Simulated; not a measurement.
## Molecular dynamics of C2H7B

Input:

```yaml
crystal:
  periodic: [false, false, false]
  atoms:
    - { symbol: B, position_ang: [-0.7268, -0.0414, -0.5299] }
    - { symbol: C, position_ang: [0.7049, 0.9994, 0.0128] }
    - { symbol: C, position_ang: [-0.6715, -1.1871, 0.3594] }
    - { symbol: H, position_ang: [0.3839, -0.3688, -0.0741] }
    - { symbol: H, position_ang: [-1.1617, 0.1173, -1.5939] }
    - { symbol: H, position_ang: [0.3755, 2.0193, -0.1829] }
    - { symbol: H, position_ang: [0.9379, 0.9402, 1.0726] }
    - { symbol: H, position_ang: [1.6096, 0.8565, -0.5756] }
    - { symbol: H, position_ang: [-0.2726, -1.2134, 1.3655] }
    - { symbol: H, position_ang: [-1.1792, -2.122, 0.1461] }
magnetization:
  spin_polarized: true
basis:
  gaussian: { orbitals: def2-SVP }
hamiltonian:
  xc: hf
md:
  timestep: 0.5
  n_steps: 150
  ensemble: nve
  temperature: 100.0
  initial_velocities: maxwell_boltzmann
  seed: 379850
```

Run as:

```bash
$ dft run input.yaml --threads 1 --pin off --max-ram 2048MiB --backend cpu --events-out ev --progress --plain --runs-dir out
```

It starts from a rough guess of a transition structure, not a stationary point.

Output, in part (one step line in 2, the closing report, with atoms numbered from 0):

```
md step     0: t =     0.00 fs  T =   100.0 K  F+E_penalty+E_count = -2837.56815319 eV  E_kin = 0.103408 eV  conserved = -2837.46474519 eV  (74 SCF iters)
md step     2: t =     1.00 fs  T =   112.2 K  F+E_penalty+E_count = -2837.58031780 eV  E_kin = 0.116033 eV  conserved = -2837.46428450 eV  (48 SCF iters)
md step     4: t =     2.00 fs  T =   195.1 K  F+E_penalty+E_count = -2837.66568075 eV  E_kin = 0.201776 eV  conserved = -2837.46390483 eV  (51 SCF iters)
md step     6: t =     3.00 fs  T =   372.2 K  F+E_penalty+E_count = -2837.84853065 eV  E_kin = 0.384838 eV  conserved = -2837.46369242 eV  (42 SCF iters)
md step     8: t =     4.00 fs  T =   659.3 K  F+E_penalty+E_count = -2838.14532908 eV  E_kin = 0.681738 eV  conserved = -2837.46359158 eV  (38 SCF iters)
md step    10: t =     5.00 fs  T =  1067.1 K  F+E_penalty+E_count = -2838.56765259 eV  E_kin = 1.103443 eV  conserved = -2837.46420915 eV  (37 SCF iters)
md step    12: t =     6.00 fs  T =  1571.8 K  F+E_penalty+E_count = -2839.09168098 eV  E_kin = 1.625394 eV  conserved = -2837.46628738 eV  (36 SCF iters)
md step    14: t =     7.00 fs  T =  2079.7 K  F+E_penalty+E_count = -2839.61935885 eV  E_kin = 2.150596 eV  conserved = -2837.46876243 eV  (35 SCF iters)
md step    16: t =     8.00 fs  T =  2470.4 K  F+E_penalty+E_count = -2840.02432081 eV  E_kin = 2.554602 eV  conserved = -2837.46971853 eV  (34 SCF iters)
md step    18: t =     9.00 fs  T =  2683.5 K  F+E_penalty+E_count = -2840.24453361 eV  E_kin = 2.774999 eV  conserved = -2837.46953434 eV  (34 SCF iters)
md step    20: t =    10.00 fs  T =  2721.6 K  F+E_penalty+E_count = -2840.28344255 eV  E_kin = 2.814380 eV  conserved = -2837.46906219 eV  (33 SCF iters)
md step    22: t =    11.00 fs  T =  2622.9 K  F+E_penalty+E_count = -2840.18006460 eV  E_kin = 2.712326 eV  conserved = -2837.46773839 eV  (35 SCF iters)
md step    24: t =    12.00 fs  T =  2471.6 K  F+E_penalty+E_count = -2840.02192251 eV  E_kin = 2.555808 eV  conserved = -2837.46611425 eV  (36 SCF iters)
md step    26: t =    13.00 fs  T =  2365.7 K  F+E_penalty+E_count = -2839.91160132 eV  E_kin = 2.446321 eV  conserved = -2837.46527995 eV  (37 SCF iters)
md step    28: t =    14.00 fs  T =  2361.1 K  F+E_penalty+E_count = -2839.90713060 eV  E_kin = 2.441592 eV  conserved = -2837.46553893 eV  (36 SCF iters)
md step    30: t =    15.00 fs  T =  2452.4 K  F+E_penalty+E_count = -2840.00251298 eV  E_kin = 2.535978 eV  conserved = -2837.46653527 eV  (36 SCF iters)
md step    32: t =    16.00 fs  T =  2588.3 K  F+E_penalty+E_count = -2840.14466715 eV  E_kin = 2.676470 eV  conserved = -2837.46819744 eV  (35 SCF iters)
md step    34: t =    17.00 fs  T =  2675.5 K  F+E_penalty+E_count = -2840.23772349 eV  E_kin = 2.766682 eV  conserved = -2837.47104104 eV  (34 SCF iters)
md step    36: t =    18.00 fs  T =  2569.8 K  F+E_penalty+E_count = -2840.13084172 eV  E_kin = 2.657427 eV  conserved = -2837.47341492 eV  (35 SCF iters)
md step    38: t =    19.00 fs  T =  2208.3 K  F+E_penalty+E_count = -2839.75187322 eV  E_kin = 2.283513 eV  conserved = -2837.46836027 eV  (37 SCF iters)
md step    40: t =    20.00 fs  T =  1893.0 K  F+E_penalty+E_count = -2839.42020854 eV  E_kin = 1.957533 eV  conserved = -2837.46267535 eV  (35 SCF iters)
md step    42: t =    21.00 fs  T =  1880.6 K  F+E_penalty+E_count = -2839.41399123 eV  E_kin = 1.944734 eV  conserved = -2837.46925753 eV  (36 SCF iters)
md step    44: t =    22.00 fs  T =  1878.4 K  F+E_penalty+E_count = -2839.41387131 eV  E_kin = 1.942439 eV  conserved = -2837.47143205 eV  (36 SCF iters)
md step    46: t =    23.00 fs  T =  1712.5 K  F+E_penalty+E_count = -2839.23944314 eV  E_kin = 1.770815 eV  conserved = -2837.46862816 eV  (36 SCF iters)
md step    48: t =    24.00 fs  T =  1492.3 K  F+E_penalty+E_count = -2839.00960308 eV  E_kin = 1.543140 eV  conserved = -2837.46646350 eV  (36 SCF iters)
md step    50: t =    25.00 fs  T =  1343.0 K  F+E_penalty+E_count = -2838.85379122 eV  E_kin = 1.388780 eV  conserved = -2837.46501073 eV  (38 SCF iters)
md step    52: t =    26.00 fs  T =  1356.3 K  F+E_penalty+E_count = -2838.86641910 eV  E_kin = 1.402494 eV  conserved = -2837.46392551 eV  (38 SCF iters)
md step    54: t =    27.00 fs  T =  1582.9 K  F+E_penalty+E_count = -2839.10251853 eV  E_kin = 1.636876 eV  conserved = -2837.46564249 eV  (38 SCF iters)
md step    56: t =    28.00 fs  T =  1914.7 K  F+E_penalty+E_count = -2839.45058675 eV  E_kin = 1.979977 eV  conserved = -2837.47061009 eV  (35 SCF iters)
md step    58: t =    29.00 fs  T =  2105.7 K  F+E_penalty+E_count = -2839.64847743 eV  E_kin = 2.177415 eV  conserved = -2837.47106285 eV  (35 SCF iters)
md step    60: t =    30.00 fs  T =  2148.0 K  F+E_penalty+E_count = -2839.68691282 eV  E_kin = 2.221248 eV  conserved = -2837.46566488 eV  (34 SCF iters)
md step    62: t =    31.00 fs  T =  2254.1 K  F+E_penalty+E_count = -2839.80000294 eV  E_kin = 2.330900 eV  conserved = -2837.46910334 eV  (34 SCF iters)
md step    64: t =    32.00 fs  T =  2300.8 K  F+E_penalty+E_count = -2839.85023337 eV  E_kin = 2.379253 eV  conserved = -2837.47098033 eV  (36 SCF iters)
md step    66: t =    33.00 fs  T =  2190.5 K  F+E_penalty+E_count = -2839.73261099 eV  E_kin = 2.265121 eV  conserved = -2837.46748972 eV  (37 SCF iters)
md step    68: t =    34.00 fs  T =  2075.6 K  F+E_penalty+E_count = -2839.61197509 eV  E_kin = 2.146380 eV  conserved = -2837.46559554 eV  (36 SCF iters)
md step    70: t =    35.00 fs  T =  2064.3 K  F+E_penalty+E_count = -2839.60036815 eV  E_kin = 2.134634 eV  conserved = -2837.46573437 eV  (37 SCF iters)
md step    72: t =    36.00 fs  T =  2157.9 K  F+E_penalty+E_count = -2839.69764039 eV  E_kin = 2.231443 eV  conserved = -2837.46619726 eV  (37 SCF iters)
md step    74: t =    37.00 fs  T =  2329.2 K  F+E_penalty+E_count = -2839.87535188 eV  E_kin = 2.408608 eV  conserved = -2837.46674366 eV  (37 SCF iters)
md step    76: t =    38.00 fs  T =  2534.2 K  F+E_penalty+E_count = -2840.08952037 eV  E_kin = 2.620612 eV  conserved = -2837.46890789 eV  (35 SCF iters)
md step    78: t =    39.00 fs  T =  2650.0 K  F+E_penalty+E_count = -2840.21250247 eV  E_kin = 2.740340 eV  conserved = -2837.47216243 eV  (35 SCF iters)
md step    80: t =    40.00 fs  T =  2540.8 K  F+E_penalty+E_count = -2840.09759000 eV  E_kin = 2.627359 eV  conserved = -2837.47023086 eV  (35 SCF iters)
md step    82: t =    41.00 fs  T =  2331.0 K  F+E_penalty+E_count = -2839.87609575 eV  E_kin = 2.410491 eV  conserved = -2837.46560505 eV  (34 SCF iters)
md step    84: t =    42.00 fs  T =  2226.3 K  F+E_penalty+E_count = -2839.77101252 eV  E_kin = 2.302148 eV  conserved = -2837.46886408 eV  (35 SCF iters)
md step    86: t =    43.00 fs  T =  2101.3 K  F+E_penalty+E_count = -2839.64273626 eV  E_kin = 2.172865 eV  conserved = -2837.46987129 eV  (36 SCF iters)
md step    88: t =    44.00 fs  T =  1880.9 K  F+E_penalty+E_count = -2839.41237978 eV  E_kin = 1.944959 eV  conserved = -2837.46742066 eV  (36 SCF iters)
md step    90: t =    45.00 fs  T =  1671.2 K  F+E_penalty+E_count = -2839.19425876 eV  E_kin = 1.728176 eV  conserved = -2837.46608286 eV  (36 SCF iters)
md step    92: t =    46.00 fs  T =  1555.6 K  F+E_penalty+E_count = -2839.07426353 eV  E_kin = 1.608615 eV  conserved = -2837.46564806 eV  (37 SCF iters)
md step    94: t =    47.00 fs  T =  1570.7 K  F+E_penalty+E_count = -2839.08952622 eV  E_kin = 1.624257 eV  conserved = -2837.46526951 eV  (35 SCF iters)
md step    96: t =    48.00 fs  T =  1732.5 K  F+E_penalty+E_count = -2839.25802254 eV  E_kin = 1.791568 eV  conserved = -2837.46645438 eV  (37 SCF iters)
md step    98: t =    49.00 fs  T =  1964.0 K  F+E_penalty+E_count = -2839.50097957 eV  E_kin = 2.030976 eV  conserved = -2837.47000329 eV  (36 SCF iters)
md step   100: t =    50.00 fs  T =  2083.9 K  F+E_penalty+E_count = -2839.62601526 eV  E_kin = 2.154888 eV  conserved = -2837.47112733 eV  (35 SCF iters)
md step   102: t =    51.00 fs  T =  2043.1 K  F+E_penalty+E_count = -2839.58011042 eV  E_kin = 2.112745 eV  conserved = -2837.46736516 eV  (37 SCF iters)
md step   104: t =    52.00 fs  T =  1991.8 K  F+E_penalty+E_count = -2839.52787426 eV  E_kin = 2.059686 eV  conserved = -2837.46818818 eV  (33 SCF iters)
md step   106: t =    53.00 fs  T =  1922.4 K  F+E_penalty+E_count = -2839.45711854 eV  E_kin = 1.987910 eV  conserved = -2837.46920865 eV  (33 SCF iters)
md step   108: t =    54.00 fs  T =  1807.7 K  F+E_penalty+E_count = -2839.33587505 eV  E_kin = 1.869255 eV  conserved = -2837.46661987 eV  (34 SCF iters)
md step   110: t =    55.00 fs  T =  1765.9 K  F+E_penalty+E_count = -2839.29162496 eV  E_kin = 1.826034 eV  conserved = -2837.46559090 eV  (36 SCF iters)
md step   112: t =    56.00 fs  T =  1859.7 K  F+E_penalty+E_count = -2839.38886688 eV  E_kin = 1.923072 eV  conserved = -2837.46579484 eV  (36 SCF iters)
md step   114: t =    57.00 fs  T =  2082.9 K  F+E_penalty+E_count = -2839.61980901 eV  E_kin = 2.153908 eV  conserved = -2837.46590112 eV  (25 SCF iters)
md step   116: t =    58.00 fs  T =  2415.0 K  F+E_penalty+E_count = -2839.96471245 eV  E_kin = 2.497339 eV  conserved = -2837.46737297 eV  (24 SCF iters)
md step   118: t =    59.00 fs  T =  2760.4 K  F+E_penalty+E_count = -2840.32555639 eV  E_kin = 2.854446 eV  conserved = -2837.47111007 eV  (24 SCF iters)
md step   120: t =    60.00 fs  T =  2915.2 K  F+E_penalty+E_count = -2840.48969917 eV  E_kin = 3.014592 eV  conserved = -2837.47510720 eV  (24 SCF iters)
md step   122: t =    61.00 fs  T =  2697.6 K  F+E_penalty+E_count = -2840.26307288 eV  E_kin = 2.789512 eV  conserved = -2837.47356119 eV  (24 SCF iters)
md step   124: t =    62.00 fs  T =  2255.5 K  F+E_penalty+E_count = -2839.79713326 eV  E_kin = 2.332397 eV  conserved = -2837.46473589 eV  (34 SCF iters)
md step   126: t =    63.00 fs  T =  2014.3 K  F+E_penalty+E_count = -2839.54926195 eV  E_kin = 2.082928 eV  conserved = -2837.46633369 eV  (34 SCF iters)
md step   128: t =    64.00 fs  T =  1933.8 K  F+E_penalty+E_count = -2839.47011977 eV  E_kin = 1.999665 eV  conserved = -2837.47045438 eV  (37 SCF iters)
md step   130: t =    65.00 fs  T =  1781.0 K  F+E_penalty+E_count = -2839.31071981 eV  E_kin = 1.841674 eV  conserved = -2837.46904626 eV  (36 SCF iters)
md step   132: t =    66.00 fs  T =  1568.4 K  F+E_penalty+E_count = -2839.08998240 eV  E_kin = 1.621865 eV  conserved = -2837.46811700 eV  (35 SCF iters)
md step   134: t =    67.00 fs  T =  1351.0 K  F+E_penalty+E_count = -2838.86398129 eV  E_kin = 1.397045 eV  conserved = -2837.46693615 eV  (39 SCF iters)
md step   136: t =    68.00 fs  T =  1221.7 K  F+E_penalty+E_count = -2838.72681188 eV  E_kin = 1.263298 eV  conserved = -2837.46351414 eV  (39 SCF iters)
md step   138: t =    69.00 fs  T =  1359.1 K  F+E_penalty+E_count = -2838.86875059 eV  E_kin = 1.405433 eV  conserved = -2837.46331785 eV  (37 SCF iters)
md step   140: t =    70.00 fs  T =  1754.3 K  F+E_penalty+E_count = -2839.28356520 eV  E_kin = 1.814045 eV  conserved = -2837.46952057 eV  (37 SCF iters)
md step   142: t =    71.00 fs  T =  2087.8 K  F+E_penalty+E_count = -2839.63253095 eV  E_kin = 2.158997 eV  conserved = -2837.47353442 eV  (34 SCF iters)
md step   144: t =    72.00 fs  T =  2155.6 K  F+E_penalty+E_count = -2839.69843244 eV  E_kin = 2.229109 eV  conserved = -2837.46932344 eV  (34 SCF iters)
md step   146: t =    73.00 fs  T =  2132.8 K  F+E_penalty+E_count = -2839.67281223 eV  E_kin = 2.205461 eV  conserved = -2837.46735172 eV  (35 SCF iters)
md step   148: t =    74.00 fs  T =  2119.8 K  F+E_penalty+E_count = -2839.66199243 eV  E_kin = 2.192038 eV  conserved = -2837.46995414 eV  (38 SCF iters)
md step   150: t =    75.00 fs  T =  2029.1 K  F+E_penalty+E_count = -2839.56613152 eV  E_kin = 2.098279 eV  conserved = -2837.46785245 eV  (39 SCF iters)
Total energy: -2839.56613152 eV, -104.3521306064 hartree
Atom 0 at    -0.145202    -0.294946    -0.666782 Å, force     1.929074     3.129891     1.902678 eV/Å
Atom 1 at     0.449495     1.290871     0.094611 Å, force    -1.421710    -2.579248    -1.853824 eV/Å
Atom 2 at    -0.761849    -1.267280     0.362232 Å, force    -4.939623     5.102922     0.101183 eV/Å
Atom 3 at    -1.795008    -1.577451     0.041805 Å, force     1.726486    -1.674859    -0.165902 eV/Å
Atom 4 at     0.023840    -0.606177    -1.778953 Å, force     0.123263     0.226798    -1.078192 eV/Å
Atom 5 at    -0.532400     1.798406     0.207271 Å, force     0.536273    -0.092188     0.583979 eV/Å
Atom 6 at     1.002959     1.165486     1.061700 Å, force    -0.769321     0.051814    -0.879918 eV/Å
Atom 7 at     0.997851     1.915967    -0.607060 Å, force     0.384634    -0.062415     0.066942 eV/Å
Atom 8 at     0.096008    -1.821357     0.606063 Å, force     0.455789    -1.818702     1.353192 eV/Å
Atom 9 at    -1.217127    -0.444373     1.086249 Å, force     1.975133    -2.284012    -0.030139 eV/Å
Dipole moment:    -0.077559    -0.058168    -0.019876 e Å
```

All steps were run. The conserved energy stayed within 1.1 meV per atom of its start (net change -0.31 meV per atom), so the integration is sound. The system heated up, since it started high on the potential surface and ran downhill. A run of 0.075 ps of so small a system gives no equilibrium averages. The orbitals stay closed-shell, which can raise the energy where a bond breaks towards radicals; this wasn't checked here.

The step under study would form C2–H4 and break B1–C2, C3–H4. These pairs go: C2–H4 1.41 → 3.64 Å, B1–C2 1.85 → 1.86 Å, C3–H4 1.40 → 1.13 Å. In the last frame they stand as before the step (other bonds may differ from the relaxed reactants and products). Also parted: B1–H4 1.24 → 2.21 Å. It ends as one piece, C2H7B. Pairs count as bonded within 1.25 times the sum of covalent radii (0.12 Å more for H–H).

Last frame:

```xyz
10
Properties=species:S:1:pos:R:3
B -0.145 -0.295 -0.667
C 0.450 1.291 0.095
C -0.762 -1.267 0.362
H -1.795 -1.577 0.042
H 0.024 -0.606 -1.779
H -0.532 1.798 0.207
H 1.003 1.165 1.062
H 0.998 1.916 -0.607
H 0.096 -1.821 0.606
H -1.217 -0.444 1.086
```

Time of the run: 4.9 min on 1 thread of Arm Neoverse N1 (shared host), peak memory 0.14 GiB.
